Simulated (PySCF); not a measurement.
# SiH4O (Si(OH)H3) at MP2/STO-6G

What is the vertical ionisation energy of SiH4O (Si(OH)H3) at MP2/STO-6G? Input form: a Python script.

Program for the calculation: PySCF 2.14.0.

6 further runs of the same task are left out: 6 set aside as unsound or not needed.

## (1) Starting point

SiH4O: 6 atoms, total charge 0, spin state singlet. SMILES: `[H][Si]([H])([H])O`. Geometry: relaxed at GFN2-xTB.

Bond lengths: Si1–O2 1.625 Å, O2–H3 0.953 Å, Si1–H4 1.464 Å, Si1–H5 1.464 Å, Si1–H6 1.453 Å. Angles: Si1–O2–H3 122.4°, O2–Si1–H4 110.3°, O2–Si1–H5 110.3°, O2–Si1–H6 101.4°, H4–Si1–H5 108.8°, H4–Si1–H6 112.9°, H5–Si1–H6 112.9°.

## (2) A single-point energy at MP2/STO-6G

File input.py:

```python
from pyscf import gto, mp

mol = gto.Mole()
mol.atom = '''
Si  -0.059940  -0.114970  -0.407910
O   -0.059540  -0.091910   1.217130
H    0.327320   0.620940   1.717260
H    1.313150  -0.112770  -0.916850
H   -0.760380   1.058380  -0.933190
H   -0.760600  -1.359670  -0.676430
'''
mol.max_memory = 1860
mol.basis = 'sto-6g'
mol.spin = 0
mol.verbose = 3
mol.build()

hf = mol.RHF()
hf.conv_tol = 1e-10
hf.kernel()
if not hf.converged:
    hf = hf.newton().run(hf.mo_coeff, hf.mo_occ)

pt = mp.MP2(hf, frozen=6).run()
etot = pt.e_tot
print('E = %.10f Eh' % etot)
```

Started as:

```bash
$ OMP_NUM_THREADS=1 python input.py
```

The program printed:

```text
converged SCF energy = -364.77250366604
E(RMP2) = -364.844936832436  E_corr = -0.0724331663961069
E(SCS-RMP2) = -364.8540378718  E_corr = -0.0815342057600094
E = -364.8449368324 Eh
```

It took 0.97 s on 1 thread of Arm Neoverse V1, shared host; peak memory 0.12 GiB.

## (3) The doublet cation at the same level

File run.py:

```python
from pyscf import gto, mp

molecule = gto.M(
    atom='''
Si  -0.059940  -0.114970  -0.407910
O   -0.059540  -0.091910   1.217130
H    0.327320   0.620940   1.717260
H    1.313150  -0.112770  -0.916850
H   -0.760380   1.058380  -0.933190
H   -0.760600  -1.359670  -0.676430
''',
    basis='sto-6g',
    spin=1,
    charge=1,
    verbose=3,
    max_memory=1860,
)

hf = molecule.UHF()
hf.conv_tol = 1e-10
hf.kernel()
if not hf.converged:
    hf = hf.newton().run(hf.mo_coeff, hf.mo_occ)

pt = mp.MP2(hf, frozen=6).run()
e_final = pt.e_tot
print('E = %.10f Eh' % e_final)
```

Started as:

```bash
$ OMP_NUM_THREADS=1 python run.py
```

The program printed:

```text
converged SCF energy = -364.52148435545  <S^2> = 0.75704726  2S+1 = 2.0070349
E(UMP2) = -364.584065164518  E_corr = -0.0625808090678872
E(SCS-UMP2) = -364.592707450508  E_corr = -0.071223095058558
E = -364.5840651645 Eh
```

Wall time 0.95 s (1 thread of Arm Neoverse V1, shared host); peak memory 0.12 GiB.

## (4) What came out

At MP2/STO-6G, 6 core orbitals frozen:

| quantity | value |
| --- | --- |
| singlet SiH4O: total energy | -364.84494 Eh |
| singlet SiH4O: dipole moment (Hartree–Fock density) | 1.36 D |
| singlet SiH4O: HOMO energy (Hartree–Fock orbitals) | -9.25 eV |
| singlet SiH4O: LUMO energy (Hartree–Fock orbitals) | 13.55 eV |
| singlet SiH4O: HOMO–LUMO gap (Hartree–Fock orbitals) | 22.80 eV |
| singlet SiH4O: correlation energy (6 core orbitals frozen) | -72.4 mEh |
| doublet cation: total energy | -364.58407 Eh |
| doublet cation: HOMO energy (Hartree–Fock orbitals) (highest over α and β) | -18.42 eV |
| doublet cation: LUMO energy (Hartree–Fock orbitals) (lowest over α and β) | -4.34 eV |
| doublet cation: correlation energy (6 core orbitals frozen) | -62.6 mEh |
| doublet cation: ⟨S²⟩ of the reference determinant | 0.757 |
| vertical ionisation energy (to the doublet cation) | 7.099 eV |

What this shows: The vertical ionisation energy comes to 7.10 eV (164 kcal/mol). In a minimal basis such a difference can be off by several eV, whatever the method. Mulliken charges (singlet SiH4O) of the mean-field density run from -0.54 on O2 to +0.89 on Si1; they depend strongly on the basis. Mulliken charges (doublet cation) of the mean-field density run from -0.11 on O2 to +0.88 on Si1.
